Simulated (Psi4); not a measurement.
# NF3 (nitrogen trifluoride) at DSD-PBEP86/cc-pVTZ (density fitting for correlation)

Aim: the vertical ionisation energy of NF3 (nitrogen trifluoride) at DSD-PBEP86/cc-pVTZ (density fitting for correlation), from 2 runs. 

The results are computed with Psi4 1.11.

**1. The system as given**

NF3 has 4 atoms, charge 0, and is taken as a singlet. As SMILES, `FN(F)F`. The shape is that of a PBE0-D4/def2-TZVP optimisation.

Bond lengths: F1–N2 1.360 Å, N2–F3 1.360 Å, N2–F4 1.360 Å. Angles: F1–N2–F3 102.1°, F1–N2–F4 102.1°, F3–N2–F4 102.1°.

**2. The energy at DSD-PBEP86/cc-pVTZ (density fitting for correlation)**

calc.in

```
memory 2200 MB

molecule {
  F
  N 1 r2
  F 2 r3 1 a3
  F 2 r4 1 a4 3 d4

  r2 = 1.36045
  r3 = 1.36047
  a3 = 102.12203
  r4 = 1.360435
  a4 = 102.12067
  d4 = 105.41318
  units angstrom
  symmetry c1
  no_reorient
  no_com
}

set basis cc-pVTZ
set puream true
set e_convergence 1e-09
set d_convergence 1e-08
set scf_type pk
set dft_radial_points 99
set dft_spherical_points 590
set num_frozen_docc 4

e_tot = energy("dsd-pbep86")
print_variables()
```

On the command line:

```console
psi4 -i calc.in -o calc.out -n 1
```

calc.out:

```text
[...]
  Running in c1 symmetry.
[...]
  Nuclear repulsion =  134.276060384966172
[...]
  Multiplicity = 1
[...]
  Nalpha       = 17
  Nbeta        = 17
[...]
    Number of basis functions: 120
[...]
   @RKS iter   1:  -353.13534183466510   -4.14453e-01   4.95335e-03 ADIIS/DIIS
[...]
   @RKS iter  12:  -353.25650734038015   -1.02318e-12   1.58464e-09 DIIS
[...]
    Orbital Energies [Eh]
    ---------------------
    Doubly Occupied:
       1A    -25.819925     2A    -25.819920     3A    -25.819895
       4A    -15.453645     5A     -1.663367     6A     -1.523562
       7A     -1.523554     8A     -1.024695     9A     -0.784781
      10A     -0.784779    11A     -0.763759    12A     -0.661149
      13A     -0.661147    14A     -0.608332    15A     -0.608329
      16A     -0.599405    17A     -0.489330
[...]
  @RKS Final Energy:  -353.25650734038015
   => Energetics <=
    Nuclear Repulsion Energy =            134.2760603849661720
    One-Electron Energy =                -758.1081294573458536
    Two-Electron Energy =                 281.4142758903973913
    DFT Exchange-Correlation Energy =     -10.8387141583978686
    Empirical Dispersion Energy =           0.0000000000000000
    VV10 Nonlocal Energy =                  0.0000000000000000
    Total Energy =                       -353.2565073403801534
[...]
 Multipole Moments:
 ------------------------------------------------------------------------------------
     Multipole            Electronic (a.u.)      Nuclear  (a.u.)        Total (a.u.)
 ------------------------------------------------------------------------------------
 L = 1.  Multiply by 2.5417464519 to convert [e a0] to [Debye]
 Dipole X            :          0.1623713           -0.2375810           -0.0752096
 Dipole Y            :         -0.1236078            0.1809501            0.0573423
 Dipole Z            :         -0.0999151            0.1462069            0.0462918
 Magnitude           :                                                    0.1052975
[...]
```

Wall time 12 s (1 thread of Intel Xeon 6975P-C (Granite Rapids), shared host); peak memory 0.76 GiB.

**3. The doublet cation at the same level**

calc.py

```python
import psi4

psi4.set_memory(2200000000)
psi4.set_num_threads(1)
psi4.core.set_output_file('psi4.out', False)

m = psi4.geometry("""
1 2
F      0.614010     0.000340     1.066930
N      0.353420    -0.074150    -0.266250
F     -0.636280    -1.006490    -0.312240
F     -0.331150     1.080310    -0.488440
symmetry c1
""")

psi4.set_options({
    'basis': 'cc-pVTZ',
    'reference': 'uks',
    'puream': True,
    'e_convergence': 1e-09,
    'd_convergence': 1e-08,
    'scf_type': 'pk',
    'dft_radial_points': 99,
    'dft_spherical_points': 590,
    'num_frozen_docc': 4,
    'maxiter': 100,
})

energy_value = psi4.energy('dsd-pbep86', molecule=m)
print(f'dsd-pbep86 energy: {energy_value:.10f} Eh')
for k, v in sorted(psi4.core.scalar_variables().items()):
    print(f'{k:45s} {v:18.10f}')
```

On the command line:

```console
python calc.py
```

psi4.out:

```text
[...]
  Running in c1 symmetry.
[...]
  Nuclear repulsion =  134.276059580442933
[...]
  Multiplicity = 2
[...]
  Nalpha       = 17
  Nbeta        = 16
[...]
    Number of basis functions: 120
[...]
   @UKS iter   1:  -352.47930763817351    2.41582e-01   6.83597e-03 DIIS/ADIIS
[...]
   @UKS iter  16:  -352.76587690830263   -8.75389e-12   5.03340e-09 DIIS
[...]
   @S^2 Observed:                7.748758007E-01
[...]
    Orbital Energies [Eh]
    ---------------------
    Alpha Occupied:
       1A    -26.192221     2A    -26.192218     3A    -26.192191
       4A    -15.902248     5A     -2.024004     6A     -1.876871
       7A     -1.876865     8A     -1.408555     9A     -1.151810
      10A     -1.140597    11A     -1.140596    12A     -1.010939
      13A     -1.010937    14A     -0.946413    15A     -0.946410
      16A     -0.941389    17A     -0.920723
    Alpha Virtual:
      18A     -0.216628    19A     -0.216617    20A     -0.169185
      21A      0.190892    22A      0.206011    23A      0.206013
      24A      0.273326    25A      0.514817    26A      0.514818
[...]
  @UKS Final Energy:  -352.76587690830263
   => Energetics <=
    Nuclear Repulsion Energy =            134.2760595804429329
    One-Electron Energy =                -746.0599355659838920
    Two-Electron Energy =                 269.7117567640792117
    DFT Exchange-Correlation Energy =     -10.6937576868409110
    Empirical Dispersion Energy =           0.0000000000000000
    VV10 Nonlocal Energy =                  0.0000000000000000
    Total Energy =                       -352.7658769083026300
[...]
 Multipole Moments:
 ------------------------------------------------------------------------------------
     Multipole            Electronic (a.u.)      Nuclear  (a.u.)        Total (a.u.)
 ------------------------------------------------------------------------------------
 L = 1.  Multiply by 2.5417464519 to convert [e a0] to [Debye]
 Dipole X            :          0.1653007            0.2619290            0.4272297
 Dipole Y            :         -0.0346674           -0.0549564           -0.0896238
 Dipole Z            :         -0.1245216           -0.1973249           -0.3218465
 Magnitude           :                                                    0.5423493
[...]
```

On the terminal:

```text
dsd-pbep86 energy: -353.2631292587 Eh
CURRENT ENERGY                                   -353.2631292587
CURRENT REFERENCE ENERGY                         -352.7658769083
DD SOLVATION ENERGY                                 0.0000000000
DFT FUNCTIONAL TOTAL ENERGY                      -352.7658769083
DFT TOTAL ENERGY                                 -353.2631292587
DFT VV10 ENERGY                                     0.0000000000
DFT XC ENERGY                                     -10.6937576868
DOUBLE-HYBRID CORRECTION ENERGY                    -0.4972523504
DSD-PBEP86 DOUBLE-HYBRID CORRECTION ENERGY         -0.4972523504
DSD-PBEP86 TOTAL ENERGY                          -353.2631292587
GRID ELECTRONS ALPHA                               16.9999998577
GRID ELECTRONS BETA                                15.9999998797
GRID ELECTRONS TOTAL                               32.9999997374
NUCLEAR REPULSION ENERGY                          134.2760595804
ONE-ELECTRON ENERGY                              -746.0599355660
PCM POLARIZATION ENERGY                             0.0000000000
PE ENERGY                                           0.0000000000
SCF ITERATION ENERGY                             -352.7658769083
SCF ITERATIONS                                     16.0000000000
SCF TOTAL ENERGY                                 -352.7658769083
TWO-ELECTRON ENERGY                               269.7117567641
XC GRID RADIAL POINTS                              99.0000000000
XC GRID SPHERICAL POINTS                          590.0000000000
XC GRID TOTAL POINTS                           223949.0000000000
```

Wall time 19 s (1 thread of Intel Xeon 6975P-C (Granite Rapids), shared host); peak memory 0.76 GiB.

**4. Results**

At DSD-PBEP86/cc-pVTZ (density fitting for correlation), 4 core orbitals frozen:

| quantity | value |
| --- | --- |
| singlet NF3: total energy | -353.75848 Eh |
| singlet NF3: HOMO energy (SCF part's orbitals) | -13.32 eV |
| singlet NF3: LUMO energy (SCF part's orbitals) | 4.45 eV |
| singlet NF3: HOMO–LUMO gap (SCF part's orbitals) | 17.77 eV |
| doublet cation: total energy | -353.26313 Eh |
| doublet cation: HOMO energy (SCF part's orbitals) (highest over α and β) | -25.05 eV |
| doublet cation: LUMO energy (SCF part's orbitals) (lowest over α and β) | -13.31 eV |
| doublet cation: ⟨S²⟩ | 0.775 |
| vertical ionisation energy (to the doublet cation) | 13.479 eV |

Removing an electron at fixed nuclei costs 13.48 eV (1301 kJ/mol). The negative HOMO energy of the first species, 13.32 eV, lies 0.16 eV below that difference.
